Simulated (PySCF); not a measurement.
Compound: Cc-HOCHC(O)H radical, C2H3O2 (doublet state).
Structure used (PBE0-D3(BJ)/def2-SVP), in Å, numbered top down from 1:
```
atom  x, y, z in Å
O1     1.2979    0.9568   -0.0827
C2     0.9286   -0.2238   -0.0327
C3    -0.4596   -0.4965    0.1126
O4    -1.2639    0.5430    0.1844
H5     1.6399   -1.0722   -0.0993
H6    -0.9242   -1.4824    0.1740
H7    -0.6519    1.3124    0.1114
```

The hyperfine couplings belong to this conformer and change with its torsions.

The species is `O=C[CH]O` (Cc-HOCHC(O)H radical).

Method used: UKS B3LYP, IGLO-III on C O, pcH-1 on H, non-relativistic, mean-field spin-orbit, GIAO (PySCF). Isolated species at its PBE0-D3(BJ)/def2-SVP geometry (one conformer only). Stability of the SCF solution: not tested.

Largest spin populations (Mulliken): C3 (+0.57), O1 (+0.31) and O4 (+0.15). The angles at C3 add up to 360.0°, so it is planar.

Problem. McConnell's relation a(H) = Q·ρ ties the coupling of a proton on a planar π carbon to the spin population of that carbon. What Q do the computed values give?

Solution. 
| H | C | ρ(C) | a(H) (G) | a/ρ (G) |
| --- | --- | --- | --- | --- |
| H6 | C3 | +0.572 | -14.89 | -26.0 |

One proton gives one ratio, Q = -26.0 G, and no test of linearity.

Couplings in gauss use g_iso = 2.0047.

Hardware: one thread of an Arm Neoverse V2, shared host with 96 logical CPUs at a one-minute load of 29. Cost: 11 s of wall time (with the writing of density and orbital grids), 0.61 GiB resident at most.
